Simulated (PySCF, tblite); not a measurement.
# C2H7BBrN: bond homolysis, part 2 of 4

tblite 0.8.0 and PySCF 2.14.0. Atoms count from 0. The steps go on from the part before.

## 9. Single point (C2H6BBrN radical, [CH2]N(C)BBr): wB97X-D3(BJ)/def2-TZVP

Geometry: PBE0-D3(BJ)/def2-SVP.

The job: settings as JSON, then the geometry in Å.

```
{"job": {"kind": "sp", "xc": "wB97X", "basis": "def2-TZVP", "d3": "d3bj", "grid": 2}, "charge": 0, "multiplicity": 2}
C     -1.217115    -0.465704     0.250801
N      0.051527    -0.013960    -0.039352
C      0.198102     1.432202    -0.097849
B      1.106238    -0.924787    -0.264122
Br     2.895681    -0.351802    -0.686910
H     -2.008935     0.259571     0.431269
H     -1.391463    -1.538202     0.304227
H      1.241471     1.697390    -0.300193
H     -0.105828     1.882943     0.859647
H     -0.436461     1.847735    -0.896227
H      0.899310    -2.106991    -0.196201
```

The program printed:

```text
coarse grid: 42824 points
cycle   1  E = -2733.6179292414  dE = -4.450e-01  |g| = 2.443e-01  |ddm| = 1.716e+00
cycle   2  E = -2733.6421303872  dE = -2.420e-02  |g| = 1.250e-01  |ddm| = 3.067e-01
cycle   3  E = -2733.6481229586  dE = -5.993e-03  |g| = 3.328e-02  |ddm| = 1.001e-01
cycle   4  E = -2733.6489322325  dE = -8.093e-04  |g| = 1.948e-02  |ddm| = 3.856e-02
cycle   5  E = -2733.6491674685  dE = -2.352e-04  |g| = 4.994e-03  |ddm| = 1.651e-02
cycle   6  E = -2733.6492243829  dE = -5.691e-05  |g| = 3.010e-03  |ddm| = 9.879e-03
cycle   7  E = -2733.6492427611  dE = -1.838e-05  |g| = 1.054e-03  |ddm| = 6.155e-03
cycle   8  E = -2733.6492451792  dE = -2.418e-06  |g| = 4.008e-04  |ddm| = 2.539e-03
final grid: 89928 points
cycle   9  E = -2733.6492562798  dE = -2.198e-07  |g| = 2.772e-04  |ddm| = 7.967e-04
cycle  10  E = -2733.6492563591  dE = -7.925e-08  |g| = 2.574e-04  |ddm| = 4.215e-04
cycle  11  E = -2733.6492563951  dE = -3.604e-08  |g| = 8.120e-05  |ddm| = 1.494e-04
cycle  12  E = -2733.6492564243  dE = -2.918e-08  |g| = 6.073e-05  |ddm| = 2.803e-04
cycle  13  E = -2733.6492564318  dE = -7.474e-09  |g| = 1.278e-05  |ddm| = 1.782e-04
converged SCF energy = -2733.6492564318
```

Wall time 25 s (1 thread of Arm Neoverse V1, shared host); peak memory 0.79 GiB.

## 10. Relaxing the molecule with GFN2-xTB

This step treats C2H7BN radical, labelled `[BH]N(C)C` (the label fixes atoms and charge, not where charge and spin sit).

The job: settings as JSON, then the geometry in Å.

```
{"job": {"kind": "relax", "xc": "GFN2-xTB", "basis": "xTB"}, "charge": 0, "multiplicity": 2}
C     -1.168000    -0.652500     0.318700
N      0.104200    -0.096800    -0.035800
C      0.128500     1.316600    -0.216400
B      1.220000    -0.925100    -0.133300
H     -1.119900    -1.735400     0.480300
H     -1.583400    -0.193200     1.243400
H     -1.915000    -0.438000    -0.489100
H      1.129400     1.684600    -0.469500
H     -0.217700     1.841900     0.689700
H     -0.586200     1.594600    -1.033100
H      1.112200    -2.127400     0.072500
```

The program printed:

```text
step      E/eV     max force
  0    -324.67335    2.060
  1    -324.75362    0.806
  2    -324.76915    0.303
  3    -324.77361    0.206
  4    -324.77777    0.205
  5    -324.77974    0.123
  6    -324.78185    0.114
  7    -324.78380    0.138
  8    -324.78598    0.147
  9    -324.78782    0.110
 10    -324.78920    0.085
 11    -324.79021    0.084
 12    -324.79107    0.097
 13    -324.79171    0.079
 14    -324.79207    0.041
 15    -324.79225    0.032
 16    -324.79236    0.036
 17    -324.79244    0.032
 18    -324.79249    0.021
 19    -324.79251    0.011
 20    -324.79252    0.006
```

Relaxation path:

| step | energy from step 0 (eV) | largest force (eV/Å) |
| --- | --- | --- |
| 0 | 0.0000 | 2.0597 |
| 1 | -0.0803 | 0.8064 |
| 2 | -0.0958 | 0.3026 |
| 3 | -0.1003 | 0.2062 |
| 4 | -0.1044 | 0.2055 |
| 5 | -0.1064 | 0.1231 |
| 6 | -0.1085 | 0.1139 |
| 7 | -0.1104 | 0.1377 |
| 8 | -0.1126 | 0.1471 |
| 9 | -0.1145 | 0.1104 |
| 10 | -0.1158 | 0.0854 |
| 11 | -0.1169 | 0.0844 |
| 12 | -0.1177 | 0.0973 |
| 13 | -0.1184 | 0.0786 |
| 14 | -0.1187 | 0.0406 |
| 15 | -0.1189 | 0.0319 |
| 16 | -0.1190 | 0.0356 |
| 17 | -0.1191 | 0.0318 |
| 18 | -0.1191 | 0.0210 |
| 19 | -0.1192 | 0.0107 |
| 20 | -0.1192 | 0.0057 |

Distances of close pairs at the start and the end, largest changes first:

| bond | before (Å) | after (Å) | change (Å) |
| --- | --- | --- | --- |
| B3–H10 | 1.225 | 1.170 | -0.054 |
| C0–H6 | 1.121 | 1.095 | -0.026 |
| C2–H9 | 1.120 | 1.096 | -0.025 |
| N1–C2 | 1.425 | 1.449 | +0.024 |
| C0–N1 | 1.433 | 1.457 | +0.024 |
| N1–B3 | 1.393 | 1.370 | -0.023 |
| C0–H5 | 1.113 | 1.095 | -0.018 |
| C0–H4 | 1.096 | 1.087 | -0.009 |

The final coordinates are the input of the step that follows.

## 11. Harmonic vibrations with GFN2-xTB

The job: settings as JSON, then the geometry in Å.

```
{"job": {"kind": "ir", "xc": "GFN2-xTB", "basis": "xTB"}, "charge": 0, "multiplicity": 2}
C     -1.211178    -0.629538     0.321320
N      0.118949    -0.140174    -0.014550
C      0.107552     1.294840    -0.214472
B      1.235605    -0.925226    -0.127750
H     -1.179154    -1.704795     0.476352
H     -1.575777    -0.149925     1.235655
H     -1.916316    -0.408493    -0.486813
H      1.107289     1.639875    -0.468580
H     -0.223946     1.809379     0.694369
H     -0.577429     1.566895    -1.025253
H      1.218506    -2.083621     0.037026
```

The program printed:

```text
mode    cm-1     km/mol
  1     176.6      0.00
  2     193.3      0.01
  3     356.4      4.29
  4     397.2      0.62
  5     413.6      0.54
  6     580.2     20.80
  7     812.0     14.79
  8     894.9     11.39
  9    1032.7      2.14
 10    1072.0      1.75
 11    1126.7     20.66
 12    1127.4      1.79
 13    1162.9     10.89
 14    1398.1      3.92
 15    1409.1      5.00
 16    1447.8     15.44
 17    1476.2      0.01
 18    1486.0      9.13
 19    1487.1      5.94
 20    1511.4     12.04
 21    2598.6    228.88
 22    2915.9     66.76
 23    2922.2     45.22
 24    2939.1     17.24
 25    2947.9     94.41
 26    3033.5     32.39
 27    3044.4     27.92
ZPE 239.034  H(298)-E 255.775  G(298)-E 165.660 kJ/mol  S 302.25 J/(mol K)
```

Which atoms move in the most intense modes:

| cm⁻¹ | km/mol | atoms |
| --- | --- | --- |
| 580 | 20.8 | H10 80 %, B3 16 % |
| 1127 | 20.7 | H4 21 %, B3 17 %, H7 16 %, C0 12 % |
| 2599 | 228.9 | H10 91 % |
| 2916 | 66.8 | H8 46 %, H9 45 % |
| 2922 | 45.2 | H6 48 %, H5 43 % |
| 2948 | 94.4 | H5 33 %, H6 30 %, H9 17 %, H8 16 % |
| 3034 | 32.4 | H7 93 % |
| 3044 | 27.9 | H4 93 % |

## 12. Optimising the geometry at PBE0-D3(BJ)/def2-SVP

This step treats C2H7BN radical, labelled `[BH]N(C)C` (the label fixes atoms and charge, not where charge and spin sit).

Settings changed since step 11:

```diff
@@ -1,2 +1,2 @@
-{"job": {"kind": "ir", "xc": "GFN2-xTB", "basis": "xTB"}, "charge": 0, "multiplicity": 2}
+{"job": {"xc": "PBE0", "basis": "def2-SVP", "d3": "d3bj", "grid": 1, "kind": "geom"}, "charge": 0, "multiplicity": 2}
 C     -1.211178    -0.629538     0.321320
```

The program printed:

```text
step   0  E = -159.66200228  max force = 0.019650
step   1  E = -159.66356839  max force = 0.003365
step   2  E = -159.66359749  max force = 0.000323
step   3  E = -159.66359758  max force = 0.000060
optimisation converged
```

Run time: 13 s. Hardware: 1 thread of Arm Neoverse V1, shared host.

Step by step:

| step | energy from step 0 (eV) | largest force component (eV/Å) |
| --- | --- | --- |
| 0 | 0.0000 | 1.0104 |
| 1 | -0.0426 | 0.1730 |
| 2 | -0.0434 | 0.0166 |
| 3 | -0.0434 | 0.0031 |

Close pairs (by a distance rule), those that changed most:

| bond | before (Å) | after (Å) | change (Å) |
| --- | --- | --- | --- |
| B3–H10 | 1.170 | 1.209 | +0.039 |
| N1–B3 | 1.370 | 1.382 | +0.012 |
| C0–H4 | 1.087 | 1.097 | +0.010 |
| C2–H7 | 1.088 | 1.097 | +0.010 |
| C0–H5 | 1.095 | 1.104 | +0.009 |
| C0–H6 | 1.095 | 1.104 | +0.009 |
| C2–H9 | 1.096 | 1.104 | +0.009 |
| C2–H8 | 1.096 | 1.104 | +0.009 |

The end geometry stands in the next job.

| at the end point | value |
| --- | --- |
| point group (found at 0.08 Å tolerance) | Cs |
| rotational constants (GHz, main isotopes) | 10.106, 9.085, 5.093 |
| dipole moment (D) | 2.48 |
| ⟨S²⟩ | 0.755 |

## 13. Single point (C₂H₇BN radical): wB97X-D3(BJ)/def2-TZVP

Geometry: PBE0-D3(BJ)/def2-SVP.

The job: settings as JSON, then the geometry in Å.

```
{"job": {"kind": "sp", "xc": "wB97X", "basis": "def2-TZVP", "d3": "d3bj", "grid": 2}, "charge": 0, "multiplicity": 2}
C     -1.226734    -0.630552     0.323667
N      0.090749    -0.124889    -0.008750
C      0.132311     1.305979    -0.222906
B      1.208364    -0.929894    -0.115849
H     -1.186100    -1.716930     0.470502
H     -1.607140    -0.163858     1.249462
H     -1.949140    -0.410605    -0.482139
H      1.156104     1.614541    -0.469136
H     -0.194248     1.850788     0.680512
H     -0.535470     1.601285    -1.051494
H      1.211624    -2.127135     0.054162
```

The program printed:

```text
coarse grid: 8664 points
cycle   1  E = -160.1049198502  dE =  3.776e-01  |g| = 1.604e-01  |ddm| = 1.606e+00
cycle   2  E = -160.1232336070  dE = -1.831e-02  |g| = 7.755e-02  |ddm| = 2.569e-01
cycle   3  E = -160.1260216424  dE = -2.788e-03  |g| = 4.237e-02  |ddm| = 9.593e-02
cycle   4  E = -160.1270588260  dE = -1.037e-03  |g| = 1.079e-02  |ddm| = 5.342e-02
cycle   5  E = -160.1271797790  dE = -1.210e-04  |g| = 4.528e-03  |ddm| = 2.165e-02
cycle   6  E = -160.1272112658  dE = -3.149e-05  |g| = 1.729e-03  |ddm| = 1.211e-02
cycle   7  E = -160.1272173839  dE = -6.118e-06  |g| = 6.411e-04  |ddm| = 4.870e-03
final grid: 82224 points
cycle   8  E = -160.1146627286  dE = -3.583e-05  |g| = 1.840e-03  |ddm| = 2.683e-02
cycle   9  E = -160.1146640332  dE = -1.305e-06  |g| = 1.079e-03  |ddm| = 3.074e-03
cycle  10  E = -160.1146645873  dE = -5.540e-07  |g| = 2.203e-04  |ddm| = 6.750e-04
cycle  11  E = -160.1146646688  dE = -8.155e-08  |g| = 1.141e-04  |ddm| = 3.652e-04
cycle  12  E = -160.1146646994  dE = -3.062e-08  |g| = 6.828e-05  |ddm| = 2.059e-04
cycle  13  E = -160.1146647129  dE = -1.348e-08  |g| = 3.438e-05  |ddm| = 1.698e-04
cycle  14  E = -160.1146647150  dE = -2.062e-09  |g| = 1.071e-05  |ddm| = 6.619e-05
converged SCF energy = -160.1146647150
```

It took 11 s on 1 thread of Arm Neoverse V1, shared host.

## 14. Optimising the geometry with GFN2-xTB

This step treats C₂H₆N radical, labelled `C[N]C` (the label fixes atoms and charge, not where charge and spin sit).

The job: settings as JSON, then the geometry in Å.

```
{"job": {"kind": "relax", "xc": "GFN2-xTB", "basis": "xTB"}, "charge": 0, "multiplicity": 2}
C     -1.168000    -0.652500     0.318700
N      0.104200    -0.096800    -0.035800
C      0.128500     1.316600    -0.216400
H     -1.119200    -1.716900     0.448400
H     -1.575600    -0.195300     1.263500
H     -1.926400    -0.445600    -0.486900
H      1.118400     1.681400    -0.485500
H     -0.215300     1.857800     0.695900
H     -0.567900     1.590500    -1.039700
```

The program printed:

```text
step      E/eV     max force
  0    -276.83205    1.343
  1    -276.86866    0.435
  2    -276.88067    0.382
  3    -276.89044    0.260
  4    -276.89588    0.199
  5    -276.90089    0.169
  6    -276.90235    0.089
  7    -276.90271    0.055
  8    -276.90284    0.045
  9    -276.90293    0.024
 10    -276.90297    0.018
 11    -276.90301    0.018
 12    -276.90305    0.019
 13    -276.90310    0.024
 14    -276.90314    0.023
 15    -276.90316    0.014
 16    -276.90319    0.017
 17    -276.90321    0.015
 18    -276.90323    0.007
 19    -276.86361    0.690
 20    -276.89458    0.417
 21    -276.91019    0.111
 22    -276.91102    0.079
 23    -276.91207    0.055
 24    -276.91227    0.049
 25    -276.91283    0.102
 26    -276.91335    0.125
 27    -276.91399    0.108
 28    -276.91437    0.073
 29    -276.91463    0.063
 30    -276.91489    0.069
 31    -276.91514    0.059
 32    -276.91530    0.028
 33    -276.91538    0.026
 34    -276.91547    0.031
 35    -276.91564    0.056
 36    -276.91594    0.073
 37    -276.91638    0.068
 38    -276.91692    0.075
 39    -276.91762    0.079
 40    -276.91862    0.105
 41    -276.92001    0.137
 42    -276.92157    0.124
 43    -276.92286    0.092
 44    -276.92362    0.064
 45    -276.92347    0.236
 46    -276.92436    0.099
 47    -276.92473    0.070
 48    -276.92606    0.029
 49    -276.92634    0.054
 50    -276.92658    0.043
 51    -276.92700    0.034
 52    -276.92732    0.013
 53    -276.92709    0.096
 54    -276.92742    0.010
```

Relaxation path: (not every step is listed) (the energy doesn't fall at every step)

| step | energy from step 0 (eV) | largest force (eV/Å) |
| --- | --- | --- |
| 0 | 0.0000 | 1.3429 |
| 1 | -0.0366 | 0.4354 |
| 2 | -0.0486 | 0.3816 |
| 3 | -0.0584 | 0.2595 |
| 4 | -0.0638 | 0.1989 |
| 5 | -0.0688 | 0.1694 |
| 6 | -0.0703 | 0.0891 |
| 7 | -0.0707 | 0.0555 |
| 8 | -0.0708 | 0.0447 |
| 12 | -0.0710 | 0.0192 |
| 16 | -0.0711 | 0.0173 |
| 20 | -0.0625 | 0.4171 |
| 24 | -0.0802 | 0.0489 |
| 28 | -0.0823 | 0.0731 |
| 32 | -0.0833 | 0.0278 |
| 36 | -0.0839 | 0.0733 |
| 40 | -0.0866 | 0.1046 |
| 44 | -0.0916 | 0.0640 |
| 48 | -0.0940 | 0.0293 |
| 49 | -0.0943 | 0.0538 |
| 50 | -0.0945 | 0.0434 |
| 51 | -0.0950 | 0.0345 |
| 52 | -0.0953 | 0.0130 |
| 53 | -0.0950 | 0.0964 |
| 54 | -0.0954 | 0.0097 |

Close pairs (by a distance rule), those that changed most:

| bond | before (Å) | after (Å) | change (Å) |
| --- | --- | --- | --- |
| C0–N1 | 1.433 | 1.402 | -0.031 |
| C0–H4 | 1.126 | 1.098 | -0.028 |
| C0–H5 | 1.126 | 1.101 | -0.025 |
| C0–H3 | 1.073 | 1.097 | +0.023 |
| N1–C2 | 1.425 | 1.402 | -0.023 |
| C2–H7 | 1.115 | 1.098 | -0.017 |
| C2–H8 | 1.113 | 1.101 | -0.012 |
| C2–H6 | 1.089 | 1.097 | +0.008 |

The next job starts from the end point, and lists it.

## 15. Vibrational analysis with GFN2-xTB

The job: settings as JSON, then the geometry in Å.

```
{"job": {"kind": "ir", "xc": "GFN2-xTB", "basis": "xTB"}, "charge": 0, "multiplicity": 2}
C     -1.206834    -0.624389     0.303970
N     -0.018996     0.108435     0.439635
C      0.081762     1.335210    -0.232093
H     -0.957235    -1.647207    -0.003223
H     -1.675785    -0.722151     1.292187
H     -1.938997    -0.197960    -0.398491
H      1.002812     1.334536    -0.827623
H      0.213577     2.135078     0.508808
H     -0.774505     1.581997    -0.877920
```

The program printed:

```text
mode    cm-1     km/mol
  1      40.8     31.32
  2      70.7      0.45
  3     465.9      9.14
  4     970.0      0.03
  5     978.3     25.37
  6    1030.5      0.79
  7    1054.5      2.48
  8    1194.7      5.94
  9    1243.2     54.88
 10    1378.5      0.22
 11    1379.6      0.29
 12    1420.1      9.80
 13    1425.4      0.13
 14    1454.1     48.05
 15    1470.4      3.05
 16    2852.6      7.52
 17    2856.8    171.58
 18    2869.5     27.74
 19    2870.3      4.63
 20    2917.1      9.48
 21    2918.2     22.10
ZPE 196.554  H(298)-E 212.019  G(298)-E 125.781 kJ/mol  S 289.24 J/(mol K)
```

The strongest bands and the atoms that carry them (share of the mass-weighted mode):

| cm⁻¹ | km/mol | atoms |
| --- | --- | --- |
| 41 | 31.3 | N1 24 %, H4 19 %, H3 19 %, H7 13 % |
| 978 | 25.4 | C0 28 %, C2 28 %, N1 16 % |
| 1243 | 54.9 | N1 53 %, C2 20 %, C0 20 % |
| 1420 | 9.8 | H8 30 %, H5 23 %, H7 11 %, H6 11 % |
| 1454 | 48.0 | H6 19 %, H3 19 %, H7 16 %, H4 15 % |
| 2857 | 171.6 | H8 54 %, H5 36 % |
| 2870 | 27.7 | H7 50 %, H6 20 %, H4 13 % |
| 2918 | 22.1 | H3 63 %, H4 24 % |

## 16. Geometry optimisation at PBE0-D3(BJ)/def2-SVP

This step treats C₂H₆N radical, labelled `C[N]C` (the label fixes atoms and charge, not where charge and spin sit).

Settings changed since step 15:

```diff
@@ -1,2 +1,2 @@
-{"job": {"kind": "ir", "xc": "GFN2-xTB", "basis": "xTB"}, "charge": 0, "multiplicity": 2}
+{"job": {"xc": "PBE0", "basis": "def2-SVP", "d3": "d3bj", "grid": 1, "kind": "geom"}, "charge": 0, "multiplicity": 2}
 C     -1.206834    -0.624389     0.303970
```

The program printed:

```text
step   0  E = -134.24244790  max force = 0.013040
step   1  E = -134.24362428  max force = 0.001958
step   2  E = -134.24366181  max force = 0.000274
step   3  E = -134.24376416  max force = 0.002917
step   4  E = -134.24381717  max force = 0.001421
step   5  E = -134.24387703  max force = 0.001972
step   6  E = -134.24399595  max force = 0.005513
step   7  E = -134.24400594  max force = 0.017966
step   8  E = -134.24439237  max force = 0.009473
step   9  E = -134.24467737  max force = 0.007833
step  10  E = -134.24526779  max force = 0.004047
step  11  E = -134.24536463  max force = 0.001110
step  12  E = -134.24542429  max force = 0.000834
step  13  E = -134.24545586  max force = 0.000405
step  14  E = -134.24545838  max force = 0.000093
optimisation converged
```

Wall time 28 s (1 thread of Arm Neoverse V1, shared host).

Step by step:

| step | energy from step 0 (eV) | largest force component (eV/Å) |
| --- | --- | --- |
| 0 | 0.0000 | 0.6705 |
| 1 | -0.0320 | 0.1007 |
| 2 | -0.0330 | 0.0141 |
| 3 | -0.0358 | 0.1500 |
| 4 | -0.0373 | 0.0731 |
| 5 | -0.0389 | 0.1014 |
| 6 | -0.0421 | 0.2835 |
| 7 | -0.0424 | 0.9238 |
| 8 | -0.0529 | 0.4871 |
| 9 | -0.0607 | 0.4028 |
| 10 | -0.0767 | 0.2081 |
| 11 | -0.0794 | 0.0571 |
| 12 | -0.0810 | 0.0429 |
| 13 | -0.0819 | 0.0208 |
| 14 | -0.0819 | 0.0048 |

Close pairs (by a distance rule), those that changed most:

| bond | before (Å) | after (Å) | change (Å) |
| --- | --- | --- | --- |
| N1–C2 | 1.402 | 1.425 | +0.022 |
| C0–N1 | 1.402 | 1.424 | +0.022 |
| C0–H4 | 1.098 | 1.111 | +0.012 |
| C2–H7 | 1.098 | 1.111 | +0.012 |
| C2–H8 | 1.101 | 1.111 | +0.010 |
| C0–H5 | 1.101 | 1.111 | +0.010 |
| C0–H3 | 1.097 | 1.100 | +0.003 |
| C2–H6 | 1.097 | 1.100 | +0.003 |

The end geometry:

```
C    -1.1584   -0.6369    0.2898
N     0.1005   -0.1272   -0.1399
C     0.0965    1.2912   -0.2716
H    -1.1325   -1.7327    0.3831
H    -1.4582   -0.2112    1.2708
H    -1.9724   -0.3657   -0.4152
H     1.0738    1.6615   -0.6151
H    -0.1441    1.7889    0.6918
H    -0.6793    1.6356   -0.9878
```

| at the end point | value |
| --- | --- |
| point group (found at 0.08 Å tolerance) | C2v |
| rotational constants (GHz, main isotopes) | 40.644, 9.787, 8.749 |
| dipole moment (D) | 1.77 |
| ⟨S²⟩ | 0.754 |

[end of part 2 of 4]
